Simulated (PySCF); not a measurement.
Molecule: SMILES CC(C)(C)[O-], [C4H9O]-.

Cartesian coordinates in Å; atom numbers follow the order of the lines, from 1:
```xyz
14

C     1.259    0.031   -0.733
C     0.235   -0.114    0.469
C    -0.804   -1.214   -0.006
C    -0.581    1.245    0.481
O     0.804   -0.392    1.610
H     0.758    0.259   -1.677
H     1.967    0.825   -0.504
H     1.815   -0.899   -0.841
H    -1.266   -0.960   -0.963
H    -1.583   -1.319    0.748
H    -0.292   -2.170   -0.101
H     0.091    2.063    0.735
H    -1.049    1.454   -0.485
H    -1.355    1.191    1.246
```

Total charge -1.

Frames of a GFN2-xTB Langevin trajectory at 200 K; GIAO PBE0/pcSseg-1 shieldings in PySCF 2.14.0 with density-fitted response routines, gas phase, non-relativistic; equivalent atoms averaged within each frame.

Chemical shifts δ = σref − σ; ¹³C (σref 186.93), ¹H (σref 31.72) against TMS; H2O for ¹⁷O (σref 336.08), all at this level. The references are static minima.

Q: How do the shifts (ppm) fluctuate along the trajectory?

A: 
```
         time (fs)    C2  C1/C3/C4     O5  H6/H7/H8/H9/H10/H11/H12/H13/H14
optimised geometry  77.7      39.6  113.0                             0.75
               250  78.7      40.4  123.2                             0.84
               425  71.8      39.7  106.2                             0.74
               625  83.1      37.8  126.1                             0.70
               800  82.2      43.1  130.5                             1.00
              1000  79.6      41.2  142.8                             1.02
    mean of frames  79.1      40.4  125.7                             0.86
standard deviation   4.4       1.9   13.2                             0.15
```

5 frames give an uncertainty of the mean of about the standard deviation over 2.2 at best, since frames this close in time may not be independent; classical motion lacks zero-point vibration, and the reference would need the same averaging.

Timing: 6 timed runs behind this (PBE0/pcSseg-1 NMR shielding; inputs of 14 atoms) needed 8.7 to 11 s of wall time each (median 9 s), on one thread of Intel Xeon Platinum 8488C (where recorded). Some hosts were shared with other jobs, which can slow a run.
